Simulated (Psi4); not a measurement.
**USCAN/def2-SVP (ints tolerance 1e-10, sweep point 5) run of C2HF2 (SMILES [CH]=C(F)F)**

Aim: the vertical electron affinity of C2HF2 at USCAN/def2-SVP (ints tolerance 1e-10, sweep point 5), from 2 runs. 

The calculation is run with Psi4 1.11.

4 further runs of the same task are left out: 4 set aside as unsound or not needed.

### Step 1. The structure to begin with

C2HF2 has 5 atoms, charge 0, and is taken as a doublet. SMILES: `[CH]=C(F)F`. The coordinates come from a PBE0-D4/def2-TZVP relaxation.

Bond lengths: C1–C2 1.301 Å, C2–F3 1.313 Å, C2–F4 1.320 Å, C1–H5 1.072 Å. Angles: C1–C2–F3 125.0°, C1–C2–F4 125.4°, F3–C2–F4 109.6°, C2–C1–H5 140.6°.

### Step 2. A single-point energy at USCAN/def2-SVP (ints tolerance 1e-10, sweep point 5)

The input, input.in:

```
memory 1600 MB

molecule {
  0 2
  C     -0.028200     0.912700    -0.014900
  C      0.163600    -0.366100     0.124600
  F      1.043800    -0.911700     0.932500
  F     -0.492600    -1.313200    -0.520300
  H     -0.636600     1.604500    -0.563400
  units angstrom
  symmetry c1
}

set reference uks
set puream true
set scf_type direct
set dft_radial_points 99
set dft_spherical_points 590
set ints_tolerance 1e-10
set maxiter 150

e_tot, wfn = energy('scan/def2-SVP', return_wfn=True)
```

Command:

```bash
psi4 -n 1 input.in input.out
```

input.out:

```text
[...]
  Running in c1 symmetry.
[...]
  Nuclear repulsion =  109.976039922827638
[...]
  Multiplicity = 2
[...]
  Nalpha       = 16
  Nbeta        = 15
[...]
    Number of basis functions: 61
[...]
   @DF-UKS iter   1:  -275.94242190188572   -1.44637e-01   8.03521e-03 ADIIS/DIIS
[...]
   @UKS iter  13:  -276.07520600311989   -1.13588e-08   4.86497e-07 DIIS
[...]
   @S^2 Observed:                7.637212832E-01
[...]
    Orbital Energies [Eh]
    ---------------------
    Alpha Occupied:
       1A    -24.541398     2A    -24.539957     3A    -10.228152
       4A    -10.089488     5A     -1.244948     6A     -1.182278
       7A     -0.757996     8A     -0.603842     9A     -0.550762
      10A     -0.504251    11A     -0.490603    12A     -0.416388
      13A     -0.410450    14A     -0.393911    15A     -0.271565
      16A     -0.258204
    Alpha Virtual:
      17A     -0.005719    18A      0.086238    19A      0.125815
      20A      0.208242    21A      0.277003    22A      0.395272
      23A      0.432703    24A      0.452307    25A      0.490310
[...]
  @UKS Final Energy:  -276.07520600311989
   => Energetics <=
    Nuclear Repulsion Energy =            109.9760399228276384
    One-Electron Energy =                -598.8047766144433126
    Two-Electron Energy =                 244.7476667209099048
    DFT Exchange-Correlation Energy =     -31.9941360324141044
    Empirical Dispersion Energy =           0.0000000000000000
    VV10 Nonlocal Energy =                  0.0000000000000000
    Total Energy =                       -276.0752060031198880
[...]
 Multipole Moments:
 ------------------------------------------------------------------------------------
     Multipole            Electronic (a.u.)      Nuclear  (a.u.)        Total (a.u.)
 ------------------------------------------------------------------------------------
 L = 1.  Multiply by 2.5417464519 to convert [e a0] to [Debye]
 Dipole X            :          0.7357037           -0.9441848           -0.2084810
 Dipole Y            :         -2.7692101            3.0893831            0.3201729
 Dipole Z            :          0.6024084           -0.7877571           -0.1853487
 Magnitude           :                                                    0.4246518
[...]
```

Wall time 48 s (1 thread of Intel Xeon at 2.50GHz (Skylake/Cascade Lake), shared host); peak memory 1.3 GiB.

### Step 3. The singlet anion, same level

The input, calc.in:

```
memory 1600 MB

molecule {
  -1 1
  C     -0.028200     0.912700    -0.014900
  C      0.163600    -0.366100     0.124600
  F      1.043800    -0.911700     0.932500
  F     -0.492600    -1.313200    -0.520300
  H     -0.636600     1.604500    -0.563400
  units angstrom
  symmetry c1
}

set basis def2-SVP
set puream true
set scf_type direct
set dft_radial_points 99
set dft_spherical_points 590
set ints_tolerance 1e-10
set maxiter 60

energy_value, wavefunction = energy('scan', return_wfn=True)
```

Command:

```bash
psi4 -n 1 calc.in calc.out
```

calc.out:

```text
[...]
  Running in c1 symmetry.
[...]
  Nuclear repulsion =  109.976039922827638
[...]
  Multiplicity = 1
[...]
  Nalpha       = 16
  Nbeta        = 16
[...]
    Number of basis functions: 61
[...]
   @DF-RKS iter   1:  -275.71453713707916    8.32483e-02   1.35092e-02 ADIIS/DIIS
[...]
   @RKS iter  12:  -276.08762869859493   -7.10543e-09   4.55101e-07 DIIS
[...]
    Orbital Energies [Eh]
    ---------------------
    Doubly Occupied:
       1A    -24.273405     2A    -24.267108     3A     -9.916967
       4A     -9.724233     5A     -0.977211     6A     -0.915483
       7A     -0.427693     8A     -0.327543     9A     -0.282838
      10A     -0.228657    11A     -0.201455    12A     -0.155217
      13A     -0.137212    14A     -0.129793    15A      0.054203
      16A      0.117843
[...]
  @RKS Final Energy:  -276.08762869859493
   => Energetics <=
    Nuclear Repulsion Energy =            109.9760399228276384
    One-Electron Energy =                -607.6278701959979571
    Two-Electron Energy =                 253.8862339577823093
    DFT Exchange-Correlation Energy =     -32.3220323832069170
    Empirical Dispersion Energy =           0.0000000000000000
    VV10 Nonlocal Energy =                  0.0000000000000000
    Total Energy =                       -276.0876286985949264
[...]
 Multipole Moments:
 ------------------------------------------------------------------------------------
     Multipole            Electronic (a.u.)      Nuclear  (a.u.)        Total (a.u.)
 ------------------------------------------------------------------------------------
 L = 1.  Multiply by 2.5417464519 to convert [e a0] to [Debye]
 Dipole X            :          0.8768488           -0.9441848           -0.0673360
 Dipole Y            :         -4.8277347            3.0893831           -1.7383516
 Dipole Z            :          0.6698984           -0.7877571           -0.1178587
 Magnitude           :                                                    1.7436431
[...]
```

It took 29 s on 1 thread of Intel Xeon at 2.50GHz (Skylake/Cascade Lake), shared host; peak memory 1.3 GiB.

### Step 4. Summary of results

Level: USCAN/def2-SVP (ints tolerance 1e-10, sweep point 5).

| quantity | value |
| --- | --- |
| doublet C2HF2: total energy | -276.07521 Eh |
| doublet C2HF2: dipole moment | 1.08 D |
| doublet C2HF2: HOMO energy (highest over α and β) | -6.66 eV |
| doublet C2HF2: LUMO energy (lowest over α and β) | -3.57 eV |
| doublet C2HF2: ⟨S²⟩ | 0.764 |
| singlet anion: total energy | -276.08763 Eh |
| singlet anion: HOMO energy | 3.21 eV |
| singlet anion: LUMO energy | 8.00 eV |
| singlet anion: HOMO–LUMO gap (to an unbound level, set by the basis) | 4.80 eV |
| vertical electron affinity (to the singlet anion) | 0.338 eV |

In words: At fixed nuclei the extra electron is bound by 0.34 eV (32.6 kJ/mol). The basis has no diffuse functions, so the error can be as large as this value. The HOMO (singlet anion) lies at positive energy, 3.21 eV, as semi-local functionals often give for anions; only total energies tell whether the electron is bound.
